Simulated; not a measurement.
**How the smallest direct gap on the k points sampled of chalcopyrite ZnGeP2 moves with the method**

No measured value is used here.

```tsv
level (code)	value (eV)	cell (Å³/atom)
LDA+SOC	1.16	19.96
BLYP	1.23	19.96
PBEsol+SOC	1.22	19.96
revPBE	…	20.93
RPBE	1.44	19.96
PBE-D3(BJ)	1.37	19.75
PBE-D4	1.37	19.77
PBEsol-D3(BJ)	…	19.15
rVV10	…	20.76
B3LYP (VWN-RPA form)	2.47	19.96
HSE06+SOC	1.98	19.96
PBE0	…	19.96
```

Question: Fill in the missing entries.

Answer: 
- revPBE, value (eV): 1.12
- PBEsol-D3(BJ), value (eV): 1.18
- rVV10, value (eV): 0.95
- PBE0, value (eV): 2.64

Computed values are for a static lattice. Spin–orbit coupling is included only where a level's name says +SOC; with heavier elements it mostly lowers gaps and can invert bands.  Values are at the measured cell (atoms relaxed with PBEsol); revPBE at the level's own relaxed cell; PBE-D3(BJ) at the level's own relaxed cell; PBE-D4 at the level's own equilibrium cell; PBEsol-D3(BJ) at the level's own equilibrium cell; rVV10 at the level's own relaxed cell. Cutoffs and k meshes differ between the levels. The program's density-functional and Hartree–Fock values are scalar-relativistic unless marked +SOC, with PAW data made under PBE.
